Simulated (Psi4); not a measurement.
**OF2 (oxygen difluoride) at M06-L/heavy-aug-cc-pVDZ (sweep point 3)**

What is the vertical ionisation energy of OF2 (oxygen difluoride) at M06-L/heavy-aug-cc-pVDZ (sweep point 3)? Input form: a Python script.

Program for the calculation: Psi4 1.11.

## Step 1: The system as given

OF2: 3 atoms, total charge 0, spin state singlet. SMILES: `FOF`. Geometry: relaxed at GFN2-xTB.

Bond lengths: F1–O2 1.366 Å, O2–F3 1.366 Å. Angles: F1–O2–F3 106.0°.

## Step 2: A single-point energy at M06-L/heavy-aug-cc-pVDZ (sweep point 3)

File job.py:

```python
import psi4

psi4.set_memory(1600000000)
psi4.set_num_threads(1)
psi4.set_output_file('psi4.out', False)

geom = psi4.geometry("""
0 1
F      1.80693722    -0.62461118     0.92766655
O      0.00137950     1.02971177     0.11351585
F     -1.80831672    -0.40510059    -1.04118240
units au
symmetry c1
""")

options = {'basis': 'heavy-aug-cc-pVDZ', 'puream': True, 'scf_type': 'pk', 'dft_radial_points': 99, 'dft_spherical_points': 590}
psi4.set_options(options)

energy_value, wavefunction = psi4.energy("m06-l", return_wfn=True)
print(f'total energy {energy_value:.8f} hartree = {energy_value * 27.211386:.5f} eV')
```

Run with:

```bash
$ python job.py
```

psi4.out:

```text
Psi4 1.11 release

   => Loading Basis Set <=

    Name: HEAVY-AUG-CC-PVDZ
    Role: ORBITAL
    Keyword: BASIS

         ---------------------------------------------------------
                                   SCF
                              RKS Reference
                        1 Threads,   1525 MiB Core
         ---------------------------------------------------------

  ==> Geometry <==

    Molecular point group: c1
    Full point group: Cs

    Geometry (in Bohr), charge = 0, multiplicity = 1:

       Center              X                  Y                   Z               Mass
    ------------   -----------------  -----------------  -----------------  -----------------
         F            2.033386479402    -0.569932340012    -0.000000000000    18.998403162730
         O            0.059124091669     1.091979959070    -0.000000000000    15.994914619570
         F           -2.083163546985    -0.349414726265     0.000000000000    18.998403162730

  Running in c1 symmetry.

  Rotational constants: A =      2.21479  B =      0.37290  C =      0.31917 [cm^-1]
  Rotational constants: A =  66397.61322  B =  11179.34976  C =   9568.33205 [MHz]
  Nuclear repulsion =   75.433387308923216

  Charge       = 0
  Multiplicity = 1
  Electrons    = 26
  Nalpha       = 13
  Nbeta        = 13

  ==> Algorithm <==

  SCF Algorithm Type is PK.
  DIIS enabled.
  MOM disabled.
  Fractional occupation disabled.
  Guess Type is SAD.
  Energy threshold   = 1.00e-06
  Density threshold  = 1.00e-06
  Integral threshold = 1.00e-12

  ==> Primary Basis <==

  Basis Set: HEAVY-AUG-CC-PVDZ
    Blend: HEAVY-AUG-CC-PVDZ
    Number of shells: 27
    Number of basis functions: 69
    Number of Cartesian functions: 75
    Spherical Harmonics?: true
    Max angular momentum: 2

  ==> DFT Potential <==

   => LibXC <=

    Version 7.1.2

   => Composite Functional: M06-L <=

    M06-L Meta-GGA XC Functional

    Deriv               =              1
    GGA                 =           TRUE
    Meta                =           TRUE

    Exchange Hybrid     =          FALSE
    MP2 Hybrid          =          FALSE

   => Exchange Functionals <=

    1.0000   XC_MGGA_X_M06_L

   => Correlation Functionals <=

    1.0000   XC_MGGA_C_M06_L

   => LibXC Density Thresholds  <==

    XC_MGGA_C_M06_L:  1.00E-12
    XC_MGGA_X_M06_L:  1.00E-15

   => Molecular Quadrature <=

    Radial Scheme          =       TREUTLER
    Pruning Scheme         =           NONE
    Nuclear Scheme         =       TREUTLER

    Blocking Scheme        =         OCTREE
    BS radius alpha        =              1
    Pruning alpha          =              1
    Radial Points          =             99
    Spherical Points       =            590
    Total Points           =         172400
    Total Blocks           =           1304
    Max Points             =            256
    Max Functions          =             69
    Weights Tolerance      =       1.00E-15

  ==> Integral Setup <==

  Using in-core PK algorithm.
   Calculation information:
      Number of atoms:                   3
      Number of AO shells:              27
      Number of primitives:             75
      Number of atomic orbitals:        75
      Number of basis functions:        69

      Integral cutoff                 1.00e-12
      Number of threads:                 1

  Performing in-core PK
  Using 5834640 doubles for integral storage.
  We computed 71590 shell quartets total.
  Whereas there are 71631 unique shell quartets.

  ==> DiskJK: Disk-Based J/K Matrices <==

    J tasked:                  Yes
    K tasked:                   No
    wK tasked:                  No
    Memory [MiB]:              319
    Schwarz Cutoff:          1E-12

  Cached 100.0% of DFT collocation blocks in 0.805 [GiB].

  Minimum eigenvalue in the overlap matrix is 2.2392498313E-03.
  Reciprocal condition number of the overlap matrix is 4.5421416234E-04.
    Using symmetric orthogonalization.

  ==> Pre-Iterations <==

  SCF Guess: Superposition of Atomic Densities via on-the-fly atomic UHF (no occupation information).

   -------------------------
    Irrep   Nso     Nmo
   -------------------------
     A         69      69
   -------------------------
    Total      69      69
   -------------------------

  ==> Iterations <==

                        Total Energy        Delta E     RMS |[F,P]|

   @RKS iter SAD:  -274.39319681348576   -2.74393e+02   0.00000e+00
   @RKS iter   1:  -274.64428710108689   -2.51090e-01   3.93383e-03 ADIIS/DIIS
   @RKS iter   2:  -274.61466484333437    2.96223e-02   5.76275e-03 ADIIS/DIIS
   @RKS iter   3:  -274.65603025101177   -4.13654e-02   2.29005e-03 ADIIS/DIIS
   @RKS iter   4:  -274.66514596992607   -9.11572e-03   2.69195e-04 ADIIS/DIIS
   @RKS iter   5:  -274.66527350053559   -1.27531e-04   5.43073e-05 DIIS
   @RKS iter   6:  -274.66527810383968   -4.60330e-06   4.18385e-06 DIIS
   @RKS iter   7:  -274.66527810042248    3.41720e-09   4.29530e-06 DIIS
   @RKS iter   8:  -274.66527812956394   -2.91415e-08   1.26463e-06 DIIS
   @RKS iter   9:  -274.66527813228890   -2.72496e-09   3.64678e-08 DIIS
  Energy and wave function converged.

  ==> Post-Iterations <==

   Electrons on quadrature grid:
      Ntotal   =   25.9999998956 ; deviation = -1.044e-07

    Orbital Energies [Eh]
    ---------------------

    Doubly Occupied:

       1A    -24.611477     2A    -24.611287     3A    -19.199383
       4A     -1.345349     5A     -1.233056     6A     -0.921320
       7A     -0.609670     8A     -0.548818     9A     -0.516227
      10A     -0.424726    11A     -0.414921    12A     -0.412514
      13A     -0.286729

    Virtual:

      14A     -0.117012    15A     -0.073672    16A      0.061374
      17A      0.079598    18A      0.094584    19A      0.111875
      20A      0.173443    21A      0.191330    22A      0.195457
      23A      0.200191    24A      0.217942    25A      0.262768
      26A      0.370948    27A      0.409089    28A      0.759960
      29A      0.797780    30A      0.805181    31A      0.874253
      32A      0.887327    33A      0.989768    34A      1.028240
      35A      1.108979    36A      1.117253    37A      1.133597
      38A      1.215894    39A      1.257987    40A      1.260824
      41A      1.263118    42A      1.263190    43A      1.275706
      44A      1.310070    45A      1.408106    46A      1.647530
      47A      1.660486    48A      1.741586    49A      1.745479
      50A      1.864546    51A      2.024819    52A      2.047452
      53A      2.927970    54A      3.015182    55A      3.113573
      56A      3.127686    57A      3.173968    58A      3.717794
      59A      3.960418    60A      4.351387    61A      4.408328
      62A      4.430095    63A      4.454944    64A      4.515513
      65A      4.516320    66A      4.545519    67A      4.620088
      68A      4.671880    69A      4.738494

    Final Occupation by Irrep:
              A
    DOCC [    13 ]
    NA   [    13 ]
    NB   [    13 ]

  @RKS Final Energy:  -274.66527813228890

   => Energetics <=

    Nuclear Repulsion Energy =             75.4333873089232156
    One-Electron Energy =                -531.0499272213497761
    Two-Electron Energy =                 210.2256271008859585
    DFT Exchange-Correlation Energy =     -29.2743653207482843
    Empirical Dispersion Energy =           0.0000000000000000
    VV10 Nonlocal Energy =                  0.0000000000000000
    Total Energy =                       -274.6652781322889041

Computation Completed

Properties will be evaluated at   0.000000,   0.000000,   0.000000 [a0]

Properties computed using the SCF density matrix

 Multipole Moments:

 ------------------------------------------------------------------------------------
     Multipole            Electronic (a.u.)      Nuclear  (a.u.)        Total (a.u.)
 ------------------------------------------------------------------------------------

 L = 1.  Multiply by 2.5417464519 to convert [e a0] to [Debye]
 Dipole X            :         -0.0197175            0.0249991            0.0052816
 Dipole Y            :         -0.3815557            0.4617161            0.0801604
 Dipole Z            :          0.0000000           -0.0000000            0.0000000
 Magnitude           :                                                    0.0803342

 ------------------------------------------------------------------------------------

	total time  =          7 seconds =       0.12 minutes
```

On the terminal:

```text
total energy -274.66527813 hartree = -7474.02290 eV
```

Wall time 8.1 s (1 thread of Intel Xeon Platinum 8488C (Sapphire Rapids), shared host); peak memory 1.1 GiB.

[end of part 1 of 2]
